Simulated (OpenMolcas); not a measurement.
**C5H12S (butyl methyl sulfide): a chain of runs**

Aim: the energy (singlet C5H12S, HF/ANO-XS-MB), then the energy (singlet C5H12S, CASSCF(10,10)/ANO-XS-VDZ), then the energy (singlet C5H12S, CASPT2(10,10)/ANO-XS-VDZ), then the energy (singlet C5H12S, CASPT2(10,10)/ANO-XS-VDZ) of C5H12S. 

The results are computed with OpenMolcas 26.06.

## Step 1: Starting point

The species is C5H12S (18 atoms), meant as a singlet with charge 0. SMILES: `CCCCSC`. The coordinates come from a GFN2-xTB relaxation. This is one conformer, not always the lowest.

Some bond lengths: C1–C2 1.523 Å, C2–C3 1.526 Å, C3–C4 1.521 Å, C4–S5 1.825 Å, S5–C6 1.815 Å, C1–H7 1.088 Å, C1–H8 1.088 Å, C1–H9 1.087 Å, C2–H10 1.092 Å, C2–H11 1.092 Å, C3–H12 1.094 Å, C3–H13 1.093 Å, C4–H14 1.090 Å, C4–H15 1.091 Å, C6–H16 1.085 Å, C6–H17 1.086 Å. Some angles: C1–C2–C3 111.8°, C2–C3–C4 112.2°, C3–C4–S5 113.5°, C4–S5–C6 99.9°, C1–C2–H10 109.7°, C1–C2–H11 109.5°, C3–C2–H10 109.0°, C3–C2–H11 109.1°, C2–C1–H7 110.7°, C2–C1–H8 110.6°.

## Step 2: The energy at HF/ANO-XS-MB (DKH2) (run 1)

step1.input reads:

```
* C5H12S Hartree-Fock
&GATEWAY
Coord
18
bohr
C      2.09067960    -0.95499199     4.42842199
C      2.25895971    -0.49764048     1.59186749
C     -0.06799235    -1.48815932     0.20552661
C      0.06710417    -1.00202728    -2.62469731
S      0.01634613     2.34645403    -3.44935489
C     -3.33026435     2.99748358    -3.07322380
H      0.45100204    -0.00068030     5.22110541
H      1.92389237    -2.96541493     4.82825025
H      3.77132643    -0.24398254     5.37226461
H      2.44923624     1.52351610     1.22323862
H      3.94072148    -1.43054157     0.84132497
H     -0.23910705    -3.52590770     0.50553953
H     -1.76164049    -0.60195336     0.98651263
H      1.83996964    -1.71076906    -3.39623469
H     -1.50231337    -1.89308984    -3.61997826
H     -3.61219259     4.95472962    -3.61304297
H     -3.88637295     2.72851886    -1.11614784
H     -4.40933576     1.76441839    -4.31133456
Basis=ANO-XS-MB
Group=NoSym
&SEWARD
Relativistic=R02E00
&SCF
PrOrbitals=0
```

On the command line:

```console
$ export MOLCAS_MEM=1860
$ pymolcas step1.input > step1.log
```

The log of the run:

```text
--- Start Module: gateway ---
[...]
--- Stop Module: gateway /rc=_RC_ALL_IS_WELL_ ---
--- Start Module: seward ---
[...]
      Basis functions           46
--- Stop Module: seward /rc=_RC_ALL_IS_WELL_ ---
[...]
--- Start Module: scf ---
[...]
       Convergence after   9 Iterations
[...]
::    Total SCF energy                               -594.3573874797
[...]
      Total spin, S                                     0.0000000000
[...]
      Total electronic charge=   58.000000
      Total            charge=   -0.000000
[...]
      Dipole Moment (debye):
      Origin of the operator (angstrom)=    0.0595    0.3166   -0.5136
                   X= -7.2819E-01               Y= -7.4723E-01               Z=  2.9988E-01           Total=  1.0856E+00
      Quadrupole Moment (debye*angstrom):
[...]
--- Stop Module: scf /rc=_RC_ALL_IS_WELL_ ---
[...]
```

Wall time 2.5 s (1 thread of Arm Neoverse V1, shared host); peak memory 0.38 GiB.

## Step 3: The energy at CASSCF(10,10)/ANO-XS-VDZ (DKH2, RICD fitting) (run 2)

step2.input reads:

```
&gateway
coord
18
bohr
C      2.09067960    -0.95499199     4.42842199
C      2.25895971    -0.49764048     1.59186749
C     -0.06799235    -1.48815932     0.20552661
C      0.06710417    -1.00202728    -2.62469731
S      0.01634613     2.34645403    -3.44935489
C     -3.33026435     2.99748358    -3.07322380
H      0.45100204    -0.00068030     5.22110541
H      1.92389237    -2.96541493     4.82825025
H      3.77132643    -0.24398254     5.37226461
H      2.44923624     1.52351610     1.22323862
H      3.94072148    -1.43054157     0.84132497
H     -0.23910705    -3.52590770     0.50553953
H     -1.76164049    -0.60195336     0.98651263
H      1.83996964    -1.71076906    -3.39623469
H     -1.50231337    -1.89308984    -3.61997826
H     -3.61219259     4.95472962    -3.61304297
H     -3.88637295     2.72851886    -1.11614784
H     -4.40933576     1.76441839    -4.31133456
basis=ANO-XS-MB
group=NoSym
&seward
relativistic=R02E00
&rasscf
fileorb=$CurrDir/step1.ScfOrb
spin=1
nactel=10 0 0
inactive=24
ras2=10
orblisting=Nothing
>>> COPY $Project.RunFile RUNFIL1
>>> COPY $Project.RasOrb INPORB
&gateway
coord
18
bohr
C      2.09067960    -0.95499199     4.42842199
C      2.25895971    -0.49764048     1.59186749
C     -0.06799235    -1.48815932     0.20552661
C      0.06710417    -1.00202728    -2.62469731
S      0.01634613     2.34645403    -3.44935489
C     -3.33026435     2.99748358    -3.07322380
H      0.45100204    -0.00068030     5.22110541
H      1.92389237    -2.96541493     4.82825025
H      3.77132643    -0.24398254     5.37226461
H      2.44923624     1.52351610     1.22323862
H      3.94072148    -1.43054157     0.84132497
H     -0.23910705    -3.52590770     0.50553953
H     -1.76164049    -0.60195336     0.98651263
H      1.83996964    -1.71076906    -3.39623469
H     -1.50231337    -1.89308984    -3.61997826
H     -3.61219259     4.95472962    -3.61304297
H     -3.88637295     2.72851886    -1.11614784
H     -4.40933576     1.76441839    -4.31133456
basis=ANO-XS-VDZ
group=NoSym
ricd
&seward
relativistic=R02E00
>>> COPY $Project.RunFile RUNFIL2
&expbas
&rasscf
fileorb=$Project.ExpOrb
spin=1
nactel=10 0 0
inactive=24
ras2=10
orblisting=Nothing
orbappear=Compact
```

On the command line:

```console
$ export MOLCAS_MEM=1860
$ pymolcas step2.input > step2.log
```

The log of the run:

```text
--- Start Module: gateway ---
[...]
--- Stop Module: gateway /rc=_RC_ALL_IS_WELL_ ---
[...]
      Basis functions           46
[...]
      Number of active orbitals                 10
[...]
      Spin quantum number                      0.0
[...]
      Active orbitals                           10
[...]
      Number of CSFs                         19404
[...]
      Number of root(s) required                 1
[...]
      Convergence after 26 iterations
[...]
      printout of CI-coefficients larger than  0.05 for root  1
      energy=    -594.435212
      conf/sym  1111111111     Coeff  Weight
             1  2222200000   0.97106 0.94295
           104  2220202000  -0.08631 0.00745
           132  2u2d220000  -0.06128 0.00376
           134  2u2d202000   0.06952 0.00483
           207  2022220000  -0.09028 0.00815
      Natural orbitals and occupation numbers for root  1
      sym 1:   1.978414   1.967011   1.985055   1.971891   1.980889   0.031645   0.029290   0.017850   0.018720   0.019235
      ************************************************************************************************************************
      *                                                    Final results                                                     *
[...]
::    RASSCF root number  1 Total energy:   -594.43521212
[...]
      Basis functions           82
[...]
--- Start Module: expbas ---
[...]
--- Stop Module: expbas /rc=_RC_ALL_IS_WELL_ ---
--- Start Module: rasscf ---
[...]
      Convergence after 13 iterations
[...]
      Natural orbitals and occupation numbers for root  1
      sym 1:   1.977281   1.967717   1.983236   1.973568   1.979673   0.030068   0.028682   0.019220   0.019863   0.020693
      ************************************************************************************************************************
      *                                                    Final results                                                     *
[...]
::    RASSCF root number  1 Total energy:   -594.95386915
[...]
      Total electronic charge=   58.000000
      Total            charge=   -0.000000
[...]
      Dipole Moment (debye):
      Origin of the operator (angstrom)=    0.0595    0.3166   -0.5136
                   X= -1.3081E+00               Y= -1.0774E+00               Z=  5.5571E-01           Total=  1.7835E+00
      Quadrupole Moment (debye*angstrom):
[...]
--- Stop Module: rasscf /rc=_RC_ALL_IS_WELL_ ---
[...]
```

Wall time 15 s (1 thread of Arm Neoverse V1, shared host); peak memory 0.38 GiB.

## Step 4: The energy at CASPT2(10,10)/ANO-XS-VDZ (DKH2, RICD fitting, ipea shift 0.25 Eh, pt2 variant SS) (run 3)

step3.input reads:

```
&GATEWAY
  COORD
  18
  bohr
  C      2.09067960    -0.95499199     4.42842199
  C      2.25895971    -0.49764048     1.59186749
  C     -0.06799235    -1.48815932     0.20552661
  C      0.06710417    -1.00202728    -2.62469731
  S      0.01634613     2.34645403    -3.44935489
  C     -3.33026435     2.99748358    -3.07322380
  H      0.45100204    -0.00068030     5.22110541
  H      1.92389237    -2.96541493     4.82825025
  H      3.77132643    -0.24398254     5.37226461
  H      2.44923624     1.52351610     1.22323862
  H      3.94072148    -1.43054157     0.84132497
  H     -0.23910705    -3.52590770     0.50553953
  H     -1.76164049    -0.60195336     0.98651263
  H      1.83996964    -1.71076906    -3.39623469
  H     -1.50231337    -1.89308984    -3.61997826
  H     -3.61219259     4.95472962    -3.61304297
  H     -3.88637295     2.72851886    -1.11614784
  H     -4.40933576     1.76441839    -4.31133456
  BASIS=ANO-XS-VDZ
  GROUP=NoSym
  RICD

&SEWARD
  RELATIVISTIC=R02E00

&RASSCF
  FILEORB=$CurrDir/step2.RasOrb
  SPIN=1
  NACTEL=10 0 0
  INACTIVE=24
  RAS2=10
  ORBLISTING=Nothing
  ORBAPPEAR=Compact

&CASPT2
  IMAGINARY=0.2
```

On the command line:

```console
$ export MOLCAS_MEM=1860
$ pymolcas step3.input > step3.log
```

The log of the run:

```text
--- Start Module: gateway ---
[...]
--- Stop Module: gateway /rc=_RC_ALL_IS_WELL_ ---
[...]
      Basis functions           82
[...]
--- Start Module: rasscf ---
[...]
      Number of active orbitals                 10
[...]
      Spin quantum number                      0.0
[...]
      Active orbitals                           10
[...]
      Number of CSFs                         19404
[...]
      Number of root(s) required                 1
[...]
      Convergence after  5 iterations
[...]
      printout of CI-coefficients larger than  0.05 for root  1
      energy=    -594.953869
      conf/sym  1111111111     Coeff  Weight
             1  2222200000  -0.97063 0.94212
           104  2220202000   0.06670 0.00445
           132  2u2d220000   0.06609 0.00437
           134  2u2d202000  -0.07628 0.00582
           207  2022220000   0.07318 0.00535
           209  2022202000   0.05274 0.00278
      Natural orbitals and occupation numbers for root  1
      sym 1:   1.977281   1.967717   1.983236   1.973569   1.979673   0.030068   0.028681   0.019220   0.019862   0.020692
      ************************************************************************************************************************
      *                                                    Final results                                                     *
[...]
::    RASSCF root number  1 Total energy:   -594.95386915
[...]
      Total electronic charge=   58.000000
      Total            charge=   -0.000000
[...]
      Dipole Moment (debye):
      Origin of the operator (angstrom)=    0.0595    0.3166   -0.5136
                   X= -1.3082E+00               Y= -1.0773E+00               Z=  5.5571E-01           Total=  1.7835E+00
      Quadrupole Moment (debye*angstrom):
[...]
--- Stop Module: rasscf /rc=_RC_ALL_IS_WELL_ ---
[...]
--- Start Module: caspt2 ---
[...]
      E2 (Variational):          -0.4297195797
      Total energy:            -595.3835887300
[...]
      Reference weight:           0.85618
[...]
::    CASPT2 Root  1     Total energy:   -595.38358873
[...]
--- Stop Module: caspt2 /rc=_RC_ALL_IS_WELL_ ---
[...]
```

It took 15 s on 1 thread of Arm Neoverse V1, shared host; peak memory 0.083 GiB.

## Step 5: The distorted shape: the energy at CASPT2(10,10)/ANO-XS-VDZ (DKH2, RICD fitting, ipea shift 0.25 Eh, pt2 variant SS) (run 4)

step4.inp reads:

```
&gateway
 coord
 18
 angstrom
 C        0.955306      -2.109670       2.636022
 C        1.044356      -1.867650       1.134982
 C       -0.187014      -2.391810       0.401362
 C       -0.115524      -2.134560      -1.096328
 S       -0.142384      -0.362620      -1.532718
 C       -1.913334      -0.018110      -1.333678
 H        0.087626      -1.604670       3.055492
 H        0.867046      -3.173540       2.847602
 H        1.844666      -1.733420       3.135482
 H        1.296080       0.806210       0.647310
 H        1.934306      -2.361320       0.737812
 H       -0.277564      -3.470140       0.560122
 H       -1.083254      -1.922850       0.814642
 H        0.822636      -2.509610      -1.504608
 H       -0.946024      -2.606090      -1.623008
 H       -2.062524       1.017620      -1.619338
 H       -2.207614      -0.160440      -0.298038
 H       -2.484354      -0.670620      -1.988858
 basis = ANO-XS-VDZ
 group = NoSym
 ricd

&seward
 relativistic = R02E00

&rasscf
 fileorb = $CurrDir/step2.RasOrb
 spin = 1
 nactel = 10 0 0
 inactive = 24
 ras2 = 10
 orblisting = Nothing
 orbappear = Compact

&caspt2
 imaginary = 0.2
```

On the command line:

```console
$ export MOLCAS_MEM=1860
$ pymolcas step4.inp > step4.log
```

The log of the run:

```text
--- Start Module: gateway ---
[...]
--- Stop Module: gateway /rc=_RC_ALL_IS_WELL_ ---
[...]
      Basis functions           82
[...]
--- Start Module: rasscf ---
[...]
      Number of active orbitals                 10
[...]
      Spin quantum number                      0.0
[...]
      Active orbitals                           10
[...]
      Number of CSFs                         19404
[...]
      Number of root(s) required                 1
[...]
      Convergence after 12 iterations
[...]
      printout of CI-coefficients larger than  0.05 for root  1
      energy=    -594.800651
      conf/sym  1111111111     Coeff  Weight
             1  2222200000  -0.81436 0.66319
            36  2222000020   0.53561 0.28687
           104  2220202000   0.05678 0.00322
           132  2u2d220000   0.05541 0.00307
           134  2u2d202000  -0.06406 0.00410
           204  u2d2200u0d  -0.06156 0.00379
[...]
      Natural orbitals and occupation numbers for root  1
      sym 1:   1.977406   1.967617   1.981761   1.973437   1.395215   0.030262   0.028738   0.019659   0.605050   0.020854
      ************************************************************************************************************************
      *                                                    Final results                                                     *
[...]
::    RASSCF root number  1 Total energy:   -594.80065122
[...]
      Total electronic charge=   58.000000
      Total            charge=   -0.000000
[...]
      Dipole Moment (debye):
      Origin of the operator (angstrom)=   -0.0901   -1.2722   -0.2238
                   X= -1.4828E+00               Y= -1.9024E+00               Z=  7.4390E-01           Total=  2.5242E+00
      Quadrupole Moment (debye*angstrom):
[...]
--- Stop Module: rasscf /rc=_RC_ALL_IS_WELL_ ---
[...]
--- Start Module: caspt2 ---
[...]
      E2 (Variational):          -0.4270862029
      Total energy:            -595.2277374211
[...]
      Reference weight:           0.85519
[...]
::    CASPT2 Root  1     Total energy:   -595.22773742
[...]
--- Stop Module: caspt2 /rc=_RC_ALL_IS_WELL_ ---
[...]
```

Run time: 18 s. Hardware: 1 thread of Arm Neoverse V1, shared host; peak memory 0.083 GiB.

## Step 6: Overview of the runs

| run | level | integral approximation | active rule | partner | energy (Eh) | dipole moment (D) of the reference | wall time |
| --- | --- | --- | --- | --- | --- | --- | --- |
| 1 | HF/ANO-XS-MB (DKH2) | none | – | base | -594.357387 | 1.09 | 2.5 s |
| 2 | CASSCF(10,10)/ANO-XS-VDZ (DKH2, RICD fitting) | RICD | frontier window | base | -594.953869 | 1.78 | 15 s |
| 3 | CASPT2(10,10)/ANO-XS-VDZ (DKH2, RICD fitting, ipea shift 0.25 Eh, pt2 variant SS) | RICD | frontier window | base | -595.383589 | 1.78 | 15 s |
| 4 | CASPT2(10,10)/ANO-XS-VDZ (DKH2, RICD fitting, ipea shift 0.25 Eh, pt2 variant SS) | RICD | frontier window | C2–H10 2.73 Å | -595.227737 | 2.52 | 18 s |

## Step 7: Outcome

| quantity | value |
| --- | --- |
| distorted shape: total energy | -595.22774 Eh |
| distorted shape: dipole moment (CASSCF density) | 2.52 D |
| energy change with the C2–H10 bond stretched from 1.092 to 2.730 Å | 4.241 eV |

With the C2–H10 bond stretched from 1.092 to 2.730 Å the energy rises by 4.24 eV (409 kJ/mol). The first shape isn't relaxed at this level, so the change isn't measured from a minimum. In run 1 the basis is minimal, so the values are rough. All runs together took 51 s, the longest 18 s.
